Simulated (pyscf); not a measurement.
H₂N–SnH₃ (SMILES [NH2][SnH3]) → SnH₂ (SMILES [SnH2]) [singlet] + NH₃ (SMILES N), a 1,1-elimination (singlet surface; N–Sn, H–Sn broken, H–N formed). Single points on ωB97X-D3(BJ)/def2-SVP structures (PySCF, gas phase). MP2 and CC: frozen core, UHF for open shells. ΔMP2 is the change of the MP2 total energy from the triple- to the quadruple-zeta basis. Energies in eV from the reactant's lowest minimum found.

Small-basis levels: PySCF, no dispersion term, spherical d functions. AM1 to PM7: differences of heats of formation from MOPAC. GFN2-xTB: tblite. Cost: rough CPU time at the saddle relative to B3LYP/6-31G*+LANL2DZ, from one job on a shared machine.

```
level                             barrier  reaction energy        cost
--------------------------------  -------  ---------------  ----------
HF/6-31G*+LANL2DZ                    3.03            +0.54         0.1
MP2/6-31G*+LANL2DZ                   2.50            +0.92         0.1
SVWN5/6-31G*+LANL2DZ                 1.80            +1.06         0.9
PBE/6-31G*+LANL2DZ                   1.93            +0.84           1
M06-2X/6-31G*+LANL2DZ                2.44            +0.99           2
B3LYP/6-311+G**+LANL2DZ              2.21            +0.78           1
PBE/def2-SVP                         1.74            +0.55           2
B3LYP/def2-SVP                       2.00            +0.40           2
GFN2-xTB                             1.66            -0.58           –
AM1                                  1.67            -0.02           –
PM3                                     …            +0.72           –
PM6                                     …            +0.41           –
CCSD(T)/def2-TZVPP + ΔMP2(QZVPP)        …            +0.71           –
```

What belongs in the gaps?


- PM3, barrier: 1.52
- PM6, barrier: 1.79
- CCSD(T)/def2-TZVPP + ΔMP2(QZVPP), barrier: 2.22

Against the last row the barrier runs from -0.70 (PM3) to +0.81 eV (HF/6-31G*+LANL2DZ). CCSD(T)/def2-TZVPP + ΔMP2(QZVPP) has limits of its own. On the product side the descent ends in an adduct with a N–Sn contact, 1.06 eV under the separated species and 2.58 eV under the saddle at ωB97X-D3(BJ)/def2-TZVP. What is counted as broken (N–Sn) persists as a longer contact in the product adduct; parting that adduct is a step of its own. At ωB97X-D3(BJ) the barrier from the zero used here is 2.37 eV. One saddle was located; it need not be the lowest between these sides. The CCSD(T) − MP2 part came from the unnamed code, without density fitting, on the same reference. The frozen core leaves the outer d or s,p core shells of the metals and heavy elements correlated in the MP2 and CC values, and def2-TZVPP describes them poorly, which can shift differences by a few kcal/mol. Elements past Kr carry the def2 core potentials, without spin-orbit coupling.
